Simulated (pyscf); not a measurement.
Single points on ωB97X-D3(BJ)/def2-SVP structures (PySCF, gas phase).

For O=Ga–OH + H₂C=CH₂ -> cyclic C₂H₅GaO₂ (SMILES [OH][Ga]1[CH2]C[O]1), a cycloaddition (singlet surface; none broken, C–O, C–Ga formed), PBE/def2-TZVP gives ΔE‡ = 0.03 eV and ΔE = -1.63 eV (zero: the separated reactants). In which direction and how far do B3LYP-D3(BJ)/def2-TZVP, PBE0-D3(BJ)/def2-TZVP, ωB97M-D3(BJ)/def2-TZVP move these?

B3LYP-D3(BJ): ΔE‡ = 0.10 eV, ΔE = -1.63 eV; PBE0-D3(BJ): ΔE‡ = -0.06 eV, ΔE = -2.04 eV; ωB97M-D3(BJ): ΔE‡ = 0.10 eV, ΔE = -1.84 eV. PBE's barrier lies among them. Its reaction energy matches one of them and lies within 0.41 eV of the others. On the reactant side the descent ends in a bound adduct (not fully relaxed), 0.42 eV under the separated species and 0.41 eV under the saddle at ωB97X-D3(BJ)/def2-TZVP. At PBE0-D3(BJ) the saddle lies under the separated reactants, which points to a path from their complex (located at ωB97X-D3(BJ) alone). At ωB97X-D3(BJ)/def2-TZVP the barrier from the zero used here is -0.01 eV. cyclic C₂H₅GaO₂ (SMILES [OH][Ga]1[CH2]C[O]1) is a four-membered Ga–C–C–O ring with covalent Ga–C and Ga–O bonds. cyclic C₂H₅GaO₂ (SMILES [OH][Ga]1[CH2]C[O]1) lies 0.50 eV over its isomer H₂C=CH–Ga(OH)–OH (electronic energy, ωB97M-D3(BJ)/def2-TZVP). This is the saddle that the search found; another between the same sides may lie lower. Elements up to Kr have no core potential and no relativistic terms here.
